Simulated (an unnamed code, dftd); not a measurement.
Reaction: C4H8 (SMILES C(/C)=C\C) → C4H8 (2-methylprop-1-ene, SMILES C(C)(C)=C)
Each species at its own B3LYP-D3(BJ)/def2-TZVP minimum (unnamed code).

Quantity: isomerisation energy (enthalpy at 298 K, B3LYP-D3(BJ) rigid-rotor harmonic-oscillator terms), in kcal/mol. Open shells are spin-unrestricted; no spin-orbit coupling. Correlated methods leave the cores frozen. Rows without X2C or -DK are non-relativistic. CBS(X,Y): correlation extrapolated as X^-3, Hartree-Fock from the larger set. A bracket is a step between two methods taken in the basis named. Functionals run without relativity, which enters their misses. Double hybrids freeze cores in their MP2 part. '+ core + X2C': CCSD(T) terms for core correlation (cc-pwCVTZ) and scalar relativity (cc-pVTZ-DK).

From measured enthalpies of formation at 298 K: -1.5 kcal/mol (Active Thermochemical Tables 1.112 (ions: stationary electron), as tabulated in the package chemicals). The calculations leave out spin-orbit terms.

```
level                                                                            program  isomerisation energy (kcal/mol)  error against that value
------------------------------------------------------------------------  --------------  -------------------------------  ------------------------
r2SCANh-D4/def2-TZVPD                                                    unnamed + dftd4                             -1.1                       0.4
r2SCANh/def2-TZVPD                                                               unnamed                             -1.1                       0.4
CAM-B3LYP/def2-TZVPD                                                             unnamed                             -0.7                       0.8
B2PLYP-D3(BJ)/def2-TZVPD                                                 unnamed + dftd3                             -1.1                       0.4
B2GP-PLYP/def2-TZVPD                                                             unnamed                             -1.0                       0.5
MP2/cc-pVDZ                                                                      unnamed                             -1.2                       0.3
CCSD/cc-pVTZ                                                                     unnamed                             -1.1                       0.4
CCSDT(Q)/cc-pVDZ                                                                 unnamed                             -1.0                       0.5
CCSD(T)/CBS(cc-pVTZ,cc-pVQZ) + [CCSDT(Q) - CCSD(T)]/cc-pVDZ + core + X2C         unnamed                             -1.3                       0.2
```
